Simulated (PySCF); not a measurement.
Input for PySCF: U-HF/6-31G* on CH3F (SMILES CF), a point of a bond scan (R = 1.876 Å).

```python
from pyscf import gto, scf, dft, mp
from pyscf.data.elements import chemcore

mol = gto.M(
    atom='''
    C    -0.62647795    0.09105665    0.06073865
    F     1.22103796   -0.17747412   -0.11838277
    H    -0.90565264   -0.06687285    1.10338236
    H    -0.86462950    1.11200549   -0.24081309
    H    -1.14932132   -0.62077725   -0.57950621
    ''',
    basis='6-31g*',
    cart=True,
    charge=0, spin=0, verbose=3, max_memory=1800)
mf = scf.UHF(mol)
mf.conv_tol = 1e-8
mf.max_cycle = 100
mf.init_guess_breaksym = True
mf.kernel()
if not mf.converged:
    mf = mf.newton().run(mf.mo_coeff, mf.mo_occ)
for _ in range(4):
    mo, _, stable, _ = mf.stability(return_status=True)
    if stable:
        break
    mf.kernel(mf.make_rdm1(mo, mf.mo_occ))
```

The log:

```
converged SCF energy = -138.94456198791  <S^2> = 1.2409629e-10  2S+1 = 1
<class 'pyscf.scf.uhf.UHF'> wavefunction has an internal instability
converged SCF energy = -138.948362429656  <S^2> = 0.31299244  2S+1 = 1.5006564
<class 'pyscf.scf.uhf.UHF'> wavefunction is stable in the internal stability analysis
```

Self-consistency was reached. Its determinant has ⟨S²⟩ = 0.31, a mixture of spin states.

Cost: roughly 0.9 core-seconds.
